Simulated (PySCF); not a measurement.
How strong are the bonds of `CC#CCS` (C4H6S)?

System: `CC#CCS` (C4H6S). Optimised structure (Å), atoms numbered from 1:
```
C     2.3046   -0.0256    0.2807
C     0.8580    0.1066    0.3326
C    -0.3483    0.2240    0.3723
C    -1.7949    0.3300    0.4189
S    -2.6405   -0.1492   -1.1345
H     2.7838    0.9345    0.0331
H     2.7093   -0.3643    1.2473
H     2.6078   -0.7578   -0.4840
H    -2.2045   -0.2587    1.2544
H    -2.1044    1.3743    0.5851
H    -2.1586   -1.4094   -1.1714
```

Level of theory: M06-2X/def2-TZVP single points in PySCF, grid level 3; every species was optimised with PBE0-D3(BJ)/def2-SVP. Thermal corrections: GFN2-xTB frequencies, unscaled, ideal gas at 298.15 K and 1 bar, quasi-RRHO entropy. These were taken at the GFN2-xTB minima.

| bond | r / Å | radicals | BDE(298 K) / eV | BDFE / eV | D₀ / eV | Dₑ / eV |
| --- | --- | --- | --- | --- | --- | --- |
| C4–S5 | 1.832 | `[CH2]C#CC` + SH• | 2.72 | 2.21 | 2.66 | 2.87 |
| C4–H | 1.101 | `CC#C[CH]S` + H• | 3.60 | 3.23 | 3.53 | 3.89 |
| S5–H | 1.350 | `CC#CC[S]` + H• | 3.76 | 3.42 | 3.71 | 3.94 |
| C1–H | 1.101 | `[CH2]C#CCS` + H• | 3.92 | 3.56 | 3.86 | 4.24 |

Homolysis to relaxed radicals in the gas phase; the table need not hold every single bond outside rings.

Weakest of these: C4–S5 (2.72 eV); strongest: C1–H (3.92 eV).

Caveats: radicals beside a multiple bond are drawn in one resonance form, and their spin spreads.

A run of the PySCF calculation behind this (11 atoms in its input) needed 7.4 min of wall time on one thread of Arm Neoverse N1, with a peak memory of 0.79 GiB. The host was shared with other jobs, which can slow a run.
